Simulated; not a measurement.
## 1T (CdI2-type) TiS2

These are r²SCAN+rVV10 (PAW) values and carry that method's errors.

Cell: relaxed at this level.

```yaml
interlayer_binding_energy: 21.2 meV/Å²
layer_repeat_distance: 5.740 Å
gap_between_the_layers: 2.928 Å
```

The computed numbers hold no vibrational or temperature effects.

The result took about 2.1 core-minutes (a rough figure).
